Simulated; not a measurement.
A run for the program: R-CCSD(T)/cc-pVTZ on C2H2 (SMILES C#C).

Input:
```yaml
crystal:
  periodic: [false, false, false]
  atoms:
    - {symbol: C, position_ang: [-0.00000000, -0.00000000, -0.59839536]}
    - {symbol: C, position_ang: [0.00000000, 0.00000000, 0.59839536]}
    - {symbol: H, position_ang: [-0.00000000, -0.00000000, -1.66106504]}
    - {symbol: H, position_ang: [0.00000000, 0.00000000, 1.66106504]}
basis:
  gaussian:
    orbitals: cc-pVTZ
magnetization: {spin_polarized: false}
correlation: {method: ccsd_t, electrons: outside_noble_gas}
accuracy: high
relax: {f_tol: 0.0005, max_steps: 60}
scf: {lower_state_search: off}
output: {forces: true}
```

Output:

```
WARN dft: RAYON_NUM_THREADS=2 ignored (pool sized by the plan → 2); use --threads N
Functional definition: HF
these checks for a lower state are left out or cut short: starts, cluster_reference, orbital_swaps, neighbouring_geometries, increment
integrals: 0.20 GiB planned
1359 factors; integrals over basis functions are off by at most 1.6e-9 eV
mean field: 0.16 GiB planned
mean field evaluation 1: about -2089.8155 eV, gradient 2.3e1 eV
mean field evaluation 2: about -2089.8168 eV, gradient 2.3e1 eV
mean field evaluation 4: about -2091.1823 eV, gradient 1.7e0 eV
mean field evaluation 8: about -2091.1922 eV, gradient 2.9e-5 eV
mean field -2091.19219327 eV, -76.8498956417 hartree, gradient 3.4e-9 eV, S^2 0.000000; 0 other end points of the search recorded, 0 dependent functions left out
2 core orbitals not correlated
reference -2091.19219327 eV, -76.8498956417 hartree; 5, 5 occupied and 81, 81 virtual orbitals, 1359 factors
densities: 0.62 GiB planned
second order -8.40564015 eV of doubles, -0.00000000 eV of singles
coupled cluster: 0.49 GiB planned
cycle   1  -8.41694133 eV  change   -1.1e-2 eV  update   7.1e-2
cycle   2  -8.67653510 eV  change   -2.6e-1 eV  update   2.2e-2
cycle   3  -8.73528588 eV  change   -5.9e-2 eV  update   1.1e-2
cycle   4  -8.73851789 eV  change   -3.2e-3 eV  update   3.0e-3
cycle   5  -8.74021987 eV  change   -1.7e-3 eV  update   7.4e-4
cycle   6  -8.74036114 eV  change   -1.4e-4 eV  update   1.8e-4
cycle   7  -8.74042440 eV  change   -6.3e-5 eV  update   3.8e-5
cycle   8  -8.74043783 eV  change   -1.3e-5 eV  update   1.0e-5
cycle   9  -8.74043425 eV  change    3.6e-6 eV  update   2.3e-6
cycle  10  -8.74043429 eV  change   -4.0e-8 eV  update   5.4e-7
cycle  11  -8.74043469 eV  change   -4.0e-7 eV  update   1.4e-7
cycle  12  -8.74043467 eV  change    1.8e-8 eV  update   4.6e-8
cycle  13  -8.74043465 eV  change    2.9e-8 eV  update   2.2e-8
cycle  14  -8.74043419 eV  change    4.6e-7 eV  update   1.5e-7
cycle  15  -8.74043417 eV  change    1.2e-8 eV  update   5.2e-8
cycle  16  -8.74043415 eV  change    2.6e-8 eV  update   1.6e-8
cycle  17  -8.74043414 eV  change    4.4e-9 eV  update   3.6e-9
cycle  18  -8.74043414 eV  change   4.7e-10 eV  update  7.8e-10
perturbative correction -0.44162471 eV, -0.0162294086 hartree
the calculation of the forces begins
mean field evaluation 16: about -2091.1922 eV, gradient 3.4e-9 eV
relax step   1: F+E_penalty+E_count = -2100.37425212 eV  Δ(F+E_penalty+E_count) = +0.000e0 eV  max|allowed force component| = 1.322e0 eV/Å  Δτ_max = 0.0000 Å  (44 SCF iters, accepted)
these checks for a lower state are left out or cut short: starts, cluster_reference, orbital_swaps, neighbouring_geometries, increment
integrals: 0.20 GiB planned
1359 factors; integrals over basis functions are off by at most 1.6e-9 eV
mean field: 0.16 GiB planned
mean field -2091.15721615 eV, -76.8486102561 hartree, gradient 9.0e-8 eV, S^2 0.000000; 0 other end points of the search recorded, 0 dependent functions left out
2 core orbitals not correlated
reference -2091.15721615 eV, -76.8486102561 hartree; 5, 5 occupied and 81, 81 virtual orbitals, 1359 factors
densities: 0.62 GiB planned
second order -8.45119297 eV of doubles, -0.00000000 eV of singles
coupled cluster: 0.49 GiB planned
cycle   1  -8.44189570 eV  change    9.3e-3 eV  update   7.3e-2
cycle   2  -8.70834202 eV  change   -2.7e-1 eV  update   2.3e-2
cycle   3  -8.76976925 eV  change   -6.1e-2 eV  update   1.1e-2
cycle   4  -8.77344078 eV  change   -3.7e-3 eV  update   3.1e-3
cycle   5  -8.77526261 eV  change   -1.8e-3 eV  update   7.8e-4
cycle   6  -8.77541824 eV  change   -1.6e-4 eV  update   1.9e-4
cycle   7  -8.77548988 eV  change   -7.2e-5 eV  update   4.1e-5
cycle   8  -8.77550368 eV  change   -1.4e-5 eV  update   1.1e-5
cycle   9  -8.77549945 eV  change    4.2e-6 eV  update   2.4e-6
cycle  10  -8.77549969 eV  change   -2.4e-7 eV  update   5.8e-7
cycle  11  -8.77550027 eV  change   -5.8e-7 eV  update   1.5e-7
cycle  12  -8.77550004 eV  change    2.3e-7 eV  update   5.2e-8
cycle  13  -8.77550009 eV  change   -5.5e-8 eV  update   2.2e-8
cycle  14  -8.77550072 eV  change   -6.3e-7 eV  update   1.6e-7
cycle  15  -8.77550068 eV  change    3.8e-8 eV  update   4.6e-8
cycle  16  -8.77550072 eV  change   -3.6e-8 eV  update   1.5e-8
cycle  17  -8.77550072 eV  change  -8.3e-10 eV  update   4.2e-9
cycle  18  -8.77550072 eV  change   -4.2e-9 eV  update   1.1e-9
cycle  19  -8.77550072 eV  change   -1.1e-9 eV  update  4.0e-10
perturbative correction -0.45018571 eV, -0.0165440198 hartree
the calculation of the forces begins
relax step   2: F+E_penalty+E_count = -2100.38290258 eV  Δ(F+E_penalty+E_count) = -8.650e-3 eV  max|allowed force component| = 1.879e-2 eV/Å  Δτ_max = 0.0070 Å  (39 SCF iters, accepted)
these checks for a lower state are left out or cut short: starts, cluster_reference, orbital_swaps, neighbouring_geometries, increment
integrals: 0.20 GiB planned
1359 factors; integrals over basis functions are off by at most 1.6e-9 eV
mean field: 0.16 GiB planned
mean field evaluation 32: about -2091.1568 eV, gradient 9.6e-9 eV
mean field -2091.15675419 eV, -76.8485932796 hartree, gradient 9.5e-9 eV, S^2 0.000000; 0 other end points of the search recorded, 0 dependent functions left out
2 core orbitals not correlated
reference -2091.15675419 eV, -76.8485932796 hartree; 5, 5 occupied and 81, 81 virtual orbitals, 1359 factors
densities: 0.62 GiB planned
second order -8.45160426 eV of doubles, -0.00000000 eV of singles
coupled cluster: 0.49 GiB planned
cycle   1  -8.44217435 eV  change    9.4e-3 eV  update   7.3e-2
cycle   2  -8.70869184 eV  change   -2.7e-1 eV  update   2.3e-2
cycle   3  -8.77015054 eV  change   -6.1e-2 eV  update   1.1e-2
cycle   4  -8.77382748 eV  change   -3.7e-3 eV  update   3.1e-3
cycle   5  -8.77565146 eV  change   -1.8e-3 eV  update   7.8e-4
cycle   6  -8.77580696 eV  change   -1.6e-4 eV  update   1.9e-4
cycle   7  -8.77587894 eV  change   -7.2e-5 eV  update   4.1e-5
cycle   8  -8.77589279 eV  change   -1.4e-5 eV  update   1.1e-5
cycle   9  -8.77588830 eV  change    4.5e-6 eV  update   2.4e-6
cycle  10  -8.77588892 eV  change   -6.2e-7 eV  update   5.8e-7
cycle  11  -8.77588921 eV  change   -2.9e-7 eV  update   1.5e-7
cycle  12  -8.77588920 eV  change    1.2e-8 eV  update   4.8e-8
cycle  13  -8.77588918 eV  change    2.0e-8 eV  update   2.4e-8
cycle  14  -8.77588928 eV  change   -9.7e-8 eV  update   1.2e-7
cycle  15  -8.77588922 eV  change    5.9e-8 eV  update   3.5e-8
cycle  16  -8.77588924 eV  change   -1.8e-8 eV  update   9.7e-9
cycle  17  -8.77588923 eV  change    1.1e-8 eV  update   2.7e-9
cycle  18  -8.77588923 eV  change  -9.2e-10 eV  update  6.5e-10
perturbative correction -0.45026779 eV, -0.0165470360 hartree
the calculation of the forces begins
relax step   3: F+E_penalty+E_count = -2100.38291121 eV  Δ(F+E_penalty+E_count) = -8.629e-6 eV  max|allowed force component| = 3.821e-3 eV/Å  Δτ_max = 0.0004 Å  (30 SCF iters, accepted)
these checks for a lower state are left out or cut short: starts, cluster_reference, orbital_swaps, neighbouring_geometries, increment
integrals: 0.20 GiB planned
1359 factors; integrals over basis functions are off by at most 1.6e-9 eV
mean field: 0.16 GiB planned
mean field -2091.15668519 eV, -76.8485907438 hartree, gradient 1.1e-8 eV, S^2 0.000000; 0 other end points of the search recorded, 0 dependent functions left out
2 core orbitals not correlated
reference -2091.15668519 eV, -76.8485907438 hartree; 5, 5 occupied and 81, 81 virtual orbitals, 1359 factors
densities: 0.62 GiB planned
second order -8.45165734 eV of doubles, -0.00000000 eV of singles
coupled cluster: 0.49 GiB planned
cycle   1  -8.44221634 eV  change    9.4e-3 eV  update   7.3e-2
cycle   2  -8.70874407 eV  change   -2.7e-1 eV  update   2.3e-2
cycle   3  -8.77020802 eV  change   -6.1e-2 eV  update   1.1e-2
cycle   4  -8.77388608 eV  change   -3.7e-3 eV  update   3.1e-3
cycle   5  -8.77570957 eV  change   -1.8e-3 eV  update   7.8e-4
cycle   6  -8.77586575 eV  change   -1.6e-4 eV  update   1.9e-4
cycle   7  -8.77593731 eV  change   -7.2e-5 eV  update   4.1e-5
cycle   8  -8.77595072 eV  change   -1.3e-5 eV  update   1.1e-5
cycle   9  -8.77594687 eV  change    3.8e-6 eV  update   2.4e-6
cycle  10  -8.77594734 eV  change   -4.8e-7 eV  update   5.8e-7
cycle  11  -8.77594759 eV  change   -2.4e-7 eV  update   1.5e-7
cycle  12  -8.77594748 eV  change    1.0e-7 eV  update   4.8e-8
cycle  13  -8.77594745 eV  change    3.6e-8 eV  update   2.3e-8
cycle  14  -8.77594745 eV  change   -1.7e-9 eV  update   9.4e-8
cycle  15  -8.77594745 eV  change    2.8e-9 eV  update   2.8e-8
cycle  16  -8.77594744 eV  change    1.1e-8 eV  update   8.3e-9
cycle  17  -8.77594744 eV  change   -1.4e-9 eV  update   2.1e-9
cycle  18  -8.77594744 eV  change    1.4e-9 eV  update  4.9e-10
cycle  19  -8.77594744 eV  change  -1.7e-10 eV  update  1.2e-10
perturbative correction -0.45027891 eV, -0.0165474448 hartree
the calculation of the forces begins
relax step   4: F+E_penalty+E_count = -2100.38291154 eV  Δ(F+E_penalty+E_count) = -3.282e-7 eV  max|allowed force component| = 3.225e-5 eV/Å  Δτ_max = 0.0001 Å  (30 SCF iters, accepted)
Total energy: -2100.38291154 eV, -77.1876483083 hartree
Atom 0 at    -0.000000    -0.000000    -0.604850 Å, force     0.000000    -0.000000     0.000032 eV/Å
Atom 1 at     0.000000     0.000000     0.604850 Å, force    -0.000000     0.000000    -0.000032 eV/Å
Atom 2 at    -0.000000    -0.000000    -1.668544 Å, force    -0.000000     0.000000    -0.000005 eV/Å
Atom 3 at    -0.000000     0.000000     1.668544 Å, force     0.000000     0.000000     0.000005 eV/Å
Dipole moment:     0.000000    -0.000000     0.000000 e Å
Checks for a lower state left out: starts, cluster_reference, orbital_swaps, neighbouring_geometries, increment
```

The calculation finished and met its thresholds.

Cost: about 90 core-seconds (a rough figure).
